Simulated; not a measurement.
Chalcopyrite CuGaS₂, treated with RPBE (PAW).

Input file:

Input:
```yaml
crystal:
  lattice:
    - [-2.682246399, 2.682246399, 5.3020671611]
    - [2.682246399, -2.682246399, 5.3020671611]
    - [2.682246399, 2.682246399, -5.3020671611]
  atoms:
    - { symbol: Ga, position: [0.5, 0.5, 0.0] }
    - { symbol: Ga, position: [0.25, 0.75, 0.5] }
    - { symbol: Cu, position: [0.0, 0.0, 0.0] }
    - { symbol: Cu, position: [0.75, 0.25, 0.5] }
    - { symbol: S, position: [0.875, 0.8748928302, 0.4998928302] }
    - { symbol: S, position: [0.1251071698, 0.625, 0.0001071698] }
    - { symbol: S, position: [0.375, 0.3751071698, 0.5001071698] }
    - { symbol: S, position: [0.6248928302, 0.125, 0.9998928302] }
basis:
  ecutwfc: 520
  ecutrho_ratio: 4
  xc_grid: 2
kpoints:
  mp_grid: { grid: [10, 10, 10] }
hamiltonian:
  xc: rpbe
  dispersion: none
  pseudopotentials: { kind: paw }
scf:
  occupations: { method: fermi_dirac, width: 0.01 }
output:
  forces: true
  stress: true
  eigenvalues: true
relax:
  f_tol: 0.004
  escape_saddle: false
  max_steps: 80
  cell: { stress_tol: 0.02, fix: [volume] }
```

Excerpt of the program's output:

```
Relaxation: its limit of steps is 80 (relax.max_steps)
Crystal: 8 atoms, lattice volume = 152.582 Å³
Basis set: ecut = 520 eV, 4095 PW (Γ), exchange–correlation on 100×100×100 points (8 copies of the dense FFT grid, shifted against one another)
Bands: 53, of which v1, the nominal top of the filled ones, is band 44 counted from 1 (43 counted from 0)
Symmetry: 8 space group operations
Space group: I-42d (ITA 122), of the structure as read, at distance tolerance 5.3e-5 Å
k-points: 102 of 1000 (time reversal used)
Functional: x = rpbe, c = pbe(β = 0.06672455060314922)
SCF iter   1: F=—  HF=-24464.640038 eV  |F-HF|=—  |Δ(HF+E_count)|=         —  Δρ=5.45e-3  dr2=2.62e-2
SCF iter   2: F=—  HF=-24464.641418 eV  |F-HF|=—  |Δ(HF+E_count)|=   1.38e-3  Δρ=3.93e-3  dr2=1.57e-2
  ...
SCF 1 converged in 9 iterations: F = -24464.638444 eV  dr2 = 3.40e-9
Crystal: 8 atoms, lattice volume = 152.582 Å³
Initial density: handed on by an earlier stage of this run
SCF 2 converged in 5 iterations: F = -24464.639374 eV  dr2 = 3.05e-8
Crystal: 8 atoms, lattice volume = 152.582 Å³
SCF 3 converged in 5 iterations: F = -24464.639654 eV  dr2 = 2.65e-8
Crystal: 8 atoms, lattice volume = 152.582 Å³
Basis set: ecut = 520 eV, 4111 PW (Γ), exchange–correlation on 100×100×100 points (8 copies of the dense FFT grid, shifted against one another)
SCF 4 converged in 6 iterations: F = -24464.639666 eV  dr2 = 1.59e-10
Crystal: 8 atoms, lattice volume = 152.582 Å³
SCF iter   4: F=—  HF=-24464.639665 eV  |F-HF|=—  |Δ(HF+E_count)|=   4.17e-8  Δρ=1.69e-7  dr2=3.40e-11
SCF iter   5: F=-24464.639665 eV  HF=-24464.639665 eV  |F-HF|=6.00e-10  |Δ(HF+E_count)|=  2.36e-10  Δρ=1.14e-7  dr2=6.92e-12
SCF 5 converged in 5 iterations: F = -24464.639665 eV  dr2 = 6.92e-12
SCF converged after 5 iterations
Free energy (F): -24464.639665 eV
Internal energy: -24464.639665 eV  (E = F + TS)
E sigma→0 (E₀):  -24464.639665 eV
Fermi energy:    8.485440 eV
--- Forces (eV/Å), atoms counted from 1 ---
  atom   1  Ga     0.00000000     0.00000000     0.00000000
  atom   2  Ga     0.00000000    -0.00000000     0.00000000
  atom   3  Cu     0.00000000    -0.00000000    -0.00000000
  atom   4  Cu     0.00000000    -0.00000000    -0.00000000
  atom   5  S     -0.00003022     0.00000000    -0.00000000
  atom   6  S      0.00000000     0.00003022     0.00000000
  atom   7  S      0.00003022     0.00000000     0.00000000
  atom   8  S      0.00000000    -0.00003022     0.00000000
--- Stress (GPa, compression-positive) ---
        2.984277      -0.000000       0.000000
       -0.000000       2.984277      -0.000000
        0.000000      -0.000000       2.995532
  P = ⅓ Tr σ = 2.9880 GPa (29.880 kbar)
```

The cell is one volume of an energy–volume scan, off the minimum.

The PAW data were made under PBE.

The program is a quantum-chemistry and plane-wave code.
